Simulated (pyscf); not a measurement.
O=Ru(=O)(=O)=O (SMILES [O]=[Ru](=[O])(=[O])=[O]) + CH₄ (SMILES C) → H₃C–O–Ru(=O)(=O)–OH (SMILES C[O][Ru](=[O])(=[O])[OH]) [singlet], an addition across a multiple bond or ene-type step (singlet surface; C–H broken, H–O, C–O formed). Structures and frequencies: ωB97X-D3(BJ)/def2-SVP in PySCF. Energies in kJ/mol from the separated reactants.

Small-basis levels: PySCF, no dispersion term, spherical d functions. GFN2-xTB: tblite. Cost: rough CPU time at the saddle relative to B3LYP/6-31G*+LANL2DZ, from one job on a shared machine.

```json
[
 {"level": "HF/6-31G*+LANL2DZ", "barrier": "78.7", "reaction energy": "-533.9", "cost": "0.2"},
 {"level": "SVWN5/6-31G*+LANL2DZ", "barrier": "?", "reaction energy": "-161.4", "cost": "1"},
 {"level": "BP86/6-31G*+LANL2DZ", "barrier": "89.0", "reaction energy": "-113.7", "cost": "2"},
 {"level": "PBE/6-31G*+LANL2DZ", "barrier": "84.5", "reaction energy": "-118.1", "cost": "2"},
 {"level": "B3LYP/LANL2DZ", "barrier": "?", "reaction energy": "-215.5", "cost": "0.9"},
 {"level": "B3LYP/6-31G*+LANL2DZ", "barrier": "97.4", "reaction energy": "-198.2", "cost": "1"},
 {"level": "M06-2X/6-31G*+LANL2DZ", "barrier": "72.8", "reaction energy": "-322.6", "cost": "3"},
 {"level": "PBE/def2-SVP", "barrier": "103.1", "reaction energy": "-74.6", "cost": "2"},
  {"level": "GFN2-xTB", "barrier": "7.3", "reaction energy": "-299.6", "cost": "–"},
 {"level": "ωB97M-D3(BJ)/def2-TZVP", "barrier": "?", "reaction energy": "-204.4", "cost": "–"}
]
```

**Question.** Fill in the missing entries.

**Answer.** 
- SVWN5/6-31G*+LANL2DZ, barrier: 36.9
- B3LYP/LANL2DZ, barrier: 68.5
- ωB97M-D3(BJ)/def2-TZVP, barrier: 129.4

Against the last row the barrier runs from -122.1 (GFN2-xTB) to -26.2 kJ/mol (PBE/def2-SVP). ωB97M-D3(BJ)/def2-TZVP has limits of its own. On the product side the descent ends in another minimum, of other shape or electronic state, 37.4 kJ/mol over the lowest minimum found and 298.1 kJ/mol under the saddle at ωB97X-D3(BJ)/def2-TZVP. The other spin state of H₃C–O–Ru(=O)(=O)–OH [singlet] is not in these data. This is the saddle that the search found; another between the same sides may lie lower. In the def2 sets elements past Kr carry core potentials, without spin-orbit coupling.
